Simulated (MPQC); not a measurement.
# USVWN5/cc-pVTZ run of CNO (SMILES [N]=C=O)

Aim: the vertical doublet–quartet gap of CNO at USVWN5/cc-pVTZ, from 2 runs. 

Program for the calculation: MPQC 2.3.1.

**1. The molecule**

CNO has 3 atoms, charge 0, and is taken as a doublet. SMILES: `[N]=C=O`. Geometry: relaxed at PBE0-D4/def2-TZVP.

Bond lengths: N1–C2 1.222 Å, C2–O3 1.171 Å. Angles: N1–C2–O3 180.0°.

**2. A single-point energy at USVWN5/cc-pVTZ**

File input.in:

```
molecule<Molecule>: (
   symmetry = c1
   unit = angstrom
   { atoms geometry } = {
      N  [ 0.968200     0.423100     0.579200 ]
      C  [ -0.013800    -0.006000    -0.008300 ]
      O  [ -0.954400    -0.417100    -0.571000 ]
   }
)
basis<GaussianBasisSet>: (
   name = "cc-pVTZ"
   molecule = $:molecule
   basisdir = "."
   puream = yes
)
mpqc: (
   checkpoint = no
   savestate = no
   restart = no
   do_energy = yes
   do_gradient = no
   optimize = no
   mole<UKS>: (
      molecule = $:molecule
      basis = $:basis
      total_charge = 0
      multiplicity = 2
      memory = 1000000000
      print_evals = yes
      print_npa = yes
      maxiter = 120
      value_accuracy = 1e-08
      functional<StdDenFunctional>: ( name = "SVWN5" )
      integrator<RadialAngularIntegrator>: ( grid = xfine )
      guess_wavefunction<ExtendedHuckelWfn>: (
         molecule = $:molecule
         total_charge = 0
         multiplicity = 2
         basis<GaussianBasisSet>: (
            name = "STO-3G"
            molecule = $:molecule
         )
      )
   )
)
```

The basis set cc-pVTZ is read from a file made from the Basis Set Exchange's data (not shown).

Command:

```
$ mpqc -o input.out input.in
```

The program printed:

```text
MPQC: Massively Parallel Quantum Chemistry
                                   Version 2.3.1

  Using IntegralV3 by default for molecular integrals evaluation

  USCF::init: total charge = 0

  alpha = [ 11 ]
  beta  = [ 10 ]

  Molecular formula CNO

  The following keywords in "input.in" were ignored:
    mpqc:mole:guess_wavefunction:multiplicity

  MPQC options:
    matrixkit     = <ReplSCMatrixKit>
    restart       = no
    checkpoint    = no
    savestate     = no
    do_energy     = yes
    do_gradient   = no
    optimize      = no
    write_pdb     = no
    print_mole    = yes
    print_timings = yes

  SCF::compute: energy accuracy = 1.0000000e-08

  nuclear repulsion energy =   52.2688842421

  Projecting guess wavefunction into the present basis set
      Using symmetric orthogonalization.
      n(basis):            15
      Maximum orthogonalization residual = 1.90439
      Minimum orthogonalization residual = 0.171257
      docc = [ 10]
      socc = [ 1]

      Projecting the guess density.

        The number of electrons in the guess density = 21
        Using symmetric orthogonalization.
        n(basis):            90
        Maximum orthogonalization residual = 5.3261
        Minimum orthogonalization residual = 0.00124775
        The number of electrons in the projected density = 20.9832

[... 9 lines left out ...]
  iter     2 energy = -159.6018046550 delta = 2.01065e-01
[... 4 lines left out ...]
  Integrated electron density error = 0.000258142966
[... 4 lines left out ...]
  iter     7 energy = -166.7377014884 delta = 1.61535e-02
[... 4 lines left out ...]
  Integrated electron density error = 0.000019004701
[... 4 lines left out ...]
  iter    12 energy = -166.7502996325 delta = 3.70110e-04
[... 4 lines left out ...]
  Integrated electron density error = 0.000001366097
[... 4 lines left out ...]
  iter    17 energy = -166.7503789585 delta = 1.14932e-05
[... 4 lines left out ...]
  Integrated electron density error = 0.000000036722
[... 4 lines left out ...]
  iter    22 energy = -166.7503799717 delta = 5.41264e-07
[... 4 lines left out ...]
  Integrated electron density error = 0.000000036707
[... 1 line left out ...]
  Integrated electron density error = 0.000000036706
[... 1 line left out ...]
  Integrated electron density error = 0.000000036706
  iter    27 energy = -166.7503799725 delta = 6.82705e-08
  Integrated electron density error = 0.000000036706
[... 1 line left out ...]
  Integrated electron density error = 0.000000036706
[... 1 line left out ...]
  Integrated electron density error = 0.000000036706
[... 1 line left out ...]
  Integrated electron density error = 0.000000036706
[... 6 lines left out ...]
Value of the MolecularEnergy: -166.7503799725
[... 7 lines left out ...]
    Molecule:
      Molecular formula: CNO
      molecule<Molecule>: (
        symmetry = c1
        unit = "angstrom"
        {  n atoms                        geometry                     }={
           1     N [    0.9682000000     0.4231000000     0.5792000000]
           2     C [   -0.0138000000    -0.0060000000    -0.0083000000]
           3     O [   -0.9544000000    -0.4171000000    -0.5710000000]
        }
      )
      Atomic Masses:
         14.00307   12.00000   15.99491

    Electronic basis:
      GaussianBasisSet:
        nbasis = 90
        nshell = 30
        nprim  = 96
        name = "cc-pVTZ"
    Natural Population Analysis:
       n   atom    charge     ne(S)     ne(P)     ne(D)     ne(F)
        1    N   -0.251269  3.690302  3.542251  0.018145  0.000572
        2    C    0.564190  2.785029  2.640651  0.005915  0.004215
        3    O   -0.312921  3.713235  4.579275  0.019727  0.000684

    SCF Parameters:
      maxiter = 120
      density_reset_frequency = 10
      level_shift = 0.250000

    UnrestrictedSCF Parameters:
      charge = 0
      nalpha = 11
      nbeta = 10
      alpha = [ 11 ]
      beta  = [ 10 ]

    Functional:
      Standard Density Functional: SVWN5
      Sum of Functionals:
        +0.0000000000000000 Hartree-Fock Exchange
        +1.0000000000000000
          Object of type SlaterXFunctional
        +1.0000000000000000
          Object of type VWN5LCFunctional
    Integrator:
      RadialAngularIntegrator:
        Pruned xfine grid employed
                         CPU  Wall
mpqc:                  63.21 63.24
  NAO:                  0.01  0.01
  calc:                63.19 63.22
[... 6 lines of this table left out ...]
  input:                0.01  0.01
```

Wall time 64 s (1 thread of Intel Xeon Platinum 8375C at 2.90GHz (Ice Lake), shared host); peak memory 0.51 GiB.

**3. The quartet, same level**

File run.in:

```
molecule<Molecule>: (
  symmetry = c1
  unit = bohr
  { atoms geometry } = {
    N  [ 1.82963283 0.79954312 1.09452937 ]
    C  [ -0.02607822 -0.01133836 -0.01568473 ]
    O  [ -1.80355461 -0.78820477 -1.07903362 ]
  }
)
basis<GaussianBasisSet>: (
  name = "cc-pVTZ"
  molecule = $:molecule
  basisdir = "."
  puream = yes
)
mpqc: (
  checkpoint = no
  savestate = no
  restart = no
  do_energy = yes
  do_gradient = no
  optimize = no
  mole<UKS>: (
    molecule = $:molecule
    basis = $:basis
    total_charge = 0
    multiplicity = 4
    memory = 1000000000
    print_evals = yes
    print_npa = yes
    maxiter = 120
    value_accuracy = 1e-08
    functional<StdDenFunctional>: ( name = "SVWN5" )
    integrator<RadialAngularIntegrator>: ( grid = xfine )
    guess_wavefunction<UHF>: (
      molecule = $:molecule
      total_charge = 0
      multiplicity = 4
      memory = 1000000000
      value_accuracy = 1e-3
      basis<GaussianBasisSet>: (
        name = "STO-3G"
        molecule = $:molecule
      )
    )
  )
)
```

The basis set cc-pVTZ is read from a file made from the Basis Set Exchange's data (not shown).

Command:

```
$ mpqc -o run.out run.in
```

The program printed:

```text
MPQC: Massively Parallel Quantum Chemistry
                                   Version 2.3.1

  Using IntegralV3 by default for molecular integrals evaluation

      USCF::init: total charge = 0

      alpha = [ 12 ]
      beta  = [ 9 ]

  USCF::init: total charge = 0

  alpha = [ 12 ]
  beta  = [ 9 ]

  Molecular formula CNO

  MPQC options:
    matrixkit     = <ReplSCMatrixKit>
    restart       = no
    checkpoint    = no
    savestate     = no
    do_energy     = yes
    do_gradient   = no
    optimize      = no
    write_pdb     = no
    print_mole    = yes
    print_timings = yes

  SCF::compute: energy accuracy = 1.0000000e-08

  nuclear repulsion energy =   52.2688805374

  Projecting guess wavefunction into the present basis set

      SCF::compute: energy accuracy = 1.0000000e-03

      nuclear repulsion energy =   52.2688805374

      Starting from core Hamiltonian guess

[... 5 lines left out ...]
      iter     1 energy = -163.5197815209 delta = 5.00729e-01
[... 3 lines left out ...]
      iter     5 energy = -164.3706865631 delta = 7.23619e-03
[... 23 lines left out ...]
  iter     1 energy = -165.6793792684 delta = 8.58159e-02
[... 3 lines left out ...]
  iter     3 energy = -165.3289281831 delta = 3.74345e-02
[... 3 lines left out ...]
  iter     5 energy = -166.4131562331 delta = 1.15658e-02
[... 3 lines left out ...]
  iter     7 energy = -166.4978763456 delta = 1.83612e-03
[... 3 lines left out ...]
  iter     9 energy = -166.4962211668 delta = 4.16563e-04
[... 4 lines left out ...]
  iter    32 energy = -166.4999548923 delta = 5.13926e-08
[... 3 lines left out ...]
  iter    34 energy = -166.4999548923 delta = 3.42687e-08
[... 2 lines left out ...]
  Integrated electron density error = 0.000000036945
  iter    36 energy = -166.4999548923 delta = 2.41244e-08
  Integrated electron density error = 0.000000036944
[... 1 line left out ...]
  Integrated electron density error = 0.000000036944
  iter    38 energy = -166.4999548923 delta = 1.68199e-08
  Integrated electron density error = 0.000000036944
[... 1 line left out ...]
  Integrated electron density error = 0.000000036944
  iter    40 energy = -166.4999548923 delta = 1.17721e-08
  Integrated electron density error = 0.000000036944
[... 6 lines left out ...]
Value of the MolecularEnergy: -166.4999548923
[... 7 lines left out ...]
    Molecule:
      Molecular formula: CNO
      molecule<Molecule>: (
        symmetry = c1
        unit = "bohr"
        {  n atoms                        geometry                     }={
           1     N [    1.8296328300     0.7995431200     1.0945293700]
           2     C [   -0.0260782200    -0.0113383600    -0.0156847300]
           3     O [   -1.8035546100    -0.7882047700    -1.0790336200]
        }
      )
      Atomic Masses:
         14.00307   12.00000   15.99491

    Electronic basis:
      GaussianBasisSet:
        nbasis = 90
        nshell = 30
        nprim  = 96
        name = "cc-pVTZ"
    Natural Population Analysis:
       n   atom    charge     ne(S)     ne(P)     ne(D)     ne(F)
        1    N   -0.003386  3.704350  3.281187  0.017391  0.000458
        2    C    0.170260  2.772092  3.049271  0.004011  0.004365
        3    O   -0.166874  3.716693  4.432562  0.017071  0.000549

    SCF Parameters:
      maxiter = 120
      density_reset_frequency = 10
      level_shift = 0.250000

    UnrestrictedSCF Parameters:
      charge = 0
      nalpha = 12
      nbeta = 9
      alpha = [ 12 ]
      beta  = [ 9 ]

    Functional:
      Standard Density Functional: SVWN5
      Sum of Functionals:
        +0.0000000000000000 Hartree-Fock Exchange
        +1.0000000000000000
          Object of type SlaterXFunctional
        +1.0000000000000000
          Object of type VWN5LCFunctional
    Integrator:
      RadialAngularIntegrator:
        Pruned xfine grid employed
                           CPU  Wall
mpqc:                    83.20 83.21
  NAO:                    0.01  0.01
  calc:                  83.18 83.19
[... 11 lines of this table left out ...]
  input:                  0.02  0.02
```

Wall time 83 s (1 thread of Intel Xeon Platinum 8375C at 2.90GHz (Ice Lake), shared host); peak memory 0.51 GiB.

**4. Summary of results**

At USVWN5/cc-pVTZ:

| quantity | value |
| --- | --- |
| doublet: total energy | -166.75038 Eh |
| doublet: ⟨S²⟩ | 0.753 |
| quartet: total energy | -166.49995 Eh |
| quartet: ⟨S²⟩ | 3.756 |
| vertical energy of the quartet above the doublet | 6.814 eV |

At this shape the quartet lies 6.81 eV (657 kJ/mol) above the doublet.
